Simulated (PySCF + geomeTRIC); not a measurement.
Species: H4Si, SMILES `[SiH4]` (charge 0, multiplicity 1).

Task: Give a relaxed geometry from PBE0-D3(BJ)/def2-TZVP (PySCF + geomeTRIC).

Result: The relaxation ends at tetrahedral silane, with four equal Si–H bonds.
Z-matrix (Å, degrees):
```
Si
H 1 1.4847
H 1 1.4847 2 109.47
H 1 1.4847 2 109.47 3 -120.00
H 1 1.4847 2 109.47 4 -120.00
```
